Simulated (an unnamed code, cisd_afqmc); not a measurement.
System: HO2, charge 0, doublet. HO2 (SMILES O[O], doublet).
wB97X-D3(BJ)/def2-SVP geometry:
```
O
H 1 0.9780
O 1 1.3049 2 106.09
```
Charge 0, spin multiplicity 2.

Total energies in cc-pVDZ, 13 correlated electrons, 2 frozen orbitals. UHF or UKS for unpaired electrons; spin-orbit terms are left out. Cores are frozen in correlated methods. No relativity. AFQMC is phaseless with a CISD trial state; ± is one standard error, without the phaseless bias. Outlying blocks are dropped, and bars are widened where a walk drifts. Over all cases where full CI ran beside it in this data, AFQMC minus full CI had a median of +0.1 mEh and passed +0.4 mEh in a tenth of the cases.

```
method         program         energy (Eh)  minus AFQMC/CISD (mEh)
----------  ----------  ------------------  ----------------------
HF             unnamed          -150.18772             371.1 ± 0.3
MP2            unnamed          -150.52992              28.9 ± 0.3
CCSD           unnamed          -150.54933               9.5 ± 0.3
CCSD(T)        unnamed          -150.55771               1.1 ± 0.3
AFQMC/CISD  cisd_afqmc  -150.5588 ± 0.0003                     0.0
```

The unnamed code is a first-principles code.
